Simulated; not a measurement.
The same path of FH5Si2 + H2 (10 atoms, charge 0, multiplicity 1) was run twice with different band settings. Lost on the way: Si1–Si2, H9–H10. Made: Si1–H9, Si2–H10.

Theory: RKS B3LYP-D4/6-31G*.

Relaxed end points:

```xyz
10
Properties=species:S:1:pos:R:3
Si 0.319 -0.006 0.199
Si 0.423 0.000 2.542
H -0.956 -0.162 3.086
H 1.261 -1.124 3.044
H 0.985 1.280 3.053
F 1.814 0.098 -0.424
H -0.478 1.149 -0.301
H -0.306 -1.263 -0.295
H -2.996 0.189 0.373
H -3.077 -0.160 1.024
```

```xyz
10
Properties=species:S:1:pos:R:3
Si -0.471 0.139 -0.818
Si -0.150 -0.148 3.253
H -0.540 -0.588 4.620
H 0.873 -1.081 2.717
H 0.392 1.231 3.318
F 0.569 0.733 0.269
H 0.018 0.491 -2.175
H -0.535 -1.337 -0.674
H -1.810 0.738 -0.595
H -1.357 -0.178 2.386
```

Common settings: spring 5.0 eV/Å²; optimiser quadratic models (default); start path through a guess of the saddle point; force threshold 0.05 eV/Å; iteration limit 60; end points relaxed.

| run | movable images | climbing image |
| --- | --- | --- |
| 1 | 7 | yes |
| 2 | 3 | no |

Problem. What does each run give, and how far can it be trusted?

Solution. Run 1: converged after 26 iterations, highest image 2.600 eV above the first end. Neighbouring images differ by up to 2.0 eV, so the band resolves the path poorly. A vibrational analysis at the climbing image gives one clearly imaginary mode, 1371i cm⁻¹: a first-order saddle point.
Run 2: converged after 31 iterations, highest image 0.384 eV above the first end. No image climbed, so the highest image needn't sit at the top of the path. A band with more images between the same ends climbed to 2.60 eV, so this one has probably stepped over the top. So few images can step over the top or miss a turn of the path.
The orbitals stay closed-shell, which can raise the energy where a bond breaks towards radicals; this wasn't checked here.

Wall-clock times: B3LYP-D4/6-31G* relaxation (2 runs, 10 atoms), 33 to 51 s each; B3LYP-D4/6-31G* vibrational analysis, 2.5 min; B3LYP-D4/6-31G* path search (2 runs, 10 atoms), 4.5 to 9.4 min each. They ran on one thread of Intel Xeon Platinum 8259CL (Skylake/Cascade Lake). Launch command: `dft run input.yaml --threads 1 --pin off --max-ram 2048MiB --backend cpu --events-out ev --progress --plain --runs-dir out`. Each time covers all that its run computed. The hosts were shared with other jobs. The program was a development build.
